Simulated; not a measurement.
`FC/N=C/Cl` + H₂O → `O/C=N/CF` + HCl  (formal hydrolysis of a C–Cl bond)

Isolated molecules relaxed with PBE0-D4/def2-TZVP; ΔE leaves out vibrations. CBS: MP2 limit from def2 TZ/QZ plus the TZ coupled-cluster correction, frozen cores. This one scheme is used for every species. Double bonds are as drawn, so ΔE can hold a change between cis and trans. Functionals use def2-TZVPP. Each species was taken in one conformer, which may not be the lowest.

| level | ΔE (eV) |
| --- | --- |
| CAM-B3LYP-D4 | -0.42 |
| PBE-QIDH | -0.38 |

Problem. What does CCSD(T)/CBS give? (Best estimate.)

Solution. The calculation gave: -0.30 eV. The listed levels differ from it by -0.12, -0.08 eV.

Largest T1 diagnostic among the species: 0.013.

Leaving LDA and LC-ωPBE aside and taking each functional with its dispersion term where it has one, the values, not all of them listed here, spread over 0.11 eV, from CAM-B3LYP-D4 to revPBE-D4. LDA lies −0.09 eV from PBE without D4. At CCSD(T), def2-SVP lies −0.27 eV from the extrapolated value and def2-TZVPP −0.06 eV.

CCSD(T)/CBS has its own doubt, a few kJ/mol and more with outer-core shells, so smaller differences from it don't rank the levels.

Wall-clock times of runs on species here (2 to 9 atoms): revPBE-D4/def2-TZVPP single point (4 runs), 0.2 to 2.4 s each; PBE0-D4/def2-TZVP vibrational analysis (4 runs), 0.8 s to 2.2 min each. They ran on 2 threads of Arm Neoverse V1 (where recorded). Some hosts were shared, and the program was a development build.
